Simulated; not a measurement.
Basis-set extrapolation for C3H4S (`CC1=CS1`) (PBE0-D4/def2-TZVP geometry, frozen core). Multiplicity 1, RHF reference.

|  | def2-TZVPP | def2-QZVPP |
| --- | --- | --- |
| HF | -513.421598 | -513.438395 |
| MP2 correlation | -0.659100 | -0.705532 |
| CCSD(T) correlation | -0.725096 | not run |

Energies in hartree. Use E(X) = E(∞) + A·exp(−7.88·√X) for Hartree–Fock and E(X) = E(∞) + B·X^(−2.97) for correlation, with X = 3 and 4, and add CCSD(T) minus MP2 of the smaller set to the MP2 limit.

Question: What is the CCSD(T) energy at the basis-set limit?

Answer: HF limit: -513.438395 + (-0.016797) × 0.13774 = -513.44071. MP2 limit: -0.705532 + (-0.046432) × 0.74074 = -0.73993. Higher-order term: -0.725096 − (-0.659100) = -0.06600. Total: -514.24664 hartree, 262.4 kJ/mol below CCSD(T)/def2-TZVPP.

Wall times of runs on this molecule (8 atoms): PBE0-D4/def2-TZVPP single point, 2.1 s; PBE0-D4/def2-TZVP vibrational analysis, 80 s. They ran on 2 threads of Arm Neoverse V2. The hosts were shared, and the program was a development build.
